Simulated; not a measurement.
in.yaml

```yaml
crystal:
  periodic: [false, false, false]
  atoms:
    - {symbol: B, position_ang: [0.000000, 0.000000, 2.385969]}
    - {symbol: Al, position_ang: [0.000000, 0.000000, -1.201608]}
    - {symbol: H, position_ang: [0.000000, 1.878278, 3.287166]}
    - {symbol: H, position_ang: [0.000000, -1.878278, 3.287166]}
basis:
  gaussian: {orbitals: "6-31G*"}
magnetization: {spin_polarized: false, initial_magnetization: 2}
hamiltonian: {xc: pbe0}
correlation: {method: fic_mrcisd_q, electrons: outside_noble_gas, active_space: {window: {electrons: 4, orbitals: 4}}}
scf: {lower_state_search: light}
```

```sh
$ dft run in.yaml --threads 1 --pin off --events-out ev --progress --plain --max-ram 2393MiB
```

Question: One thing in this input was set wrong on purpose, beside settings that are merely unusual. What is the gravest fault, and what does the program do?

Answer: Active space on a functional. How the run ends: refused.
```
Error: invalid value for `correlation.active_space`: it starts from restricted Hartree–Fock orbitals; set hamiltonian.xc: hf without magnetization.spin_polarized
```

Timing: the run behind this (4 atoms in its input) lasted 0.03 s of wall time on one thread of Arm Neoverse V1. The host was shared with other jobs. The program was a development build.
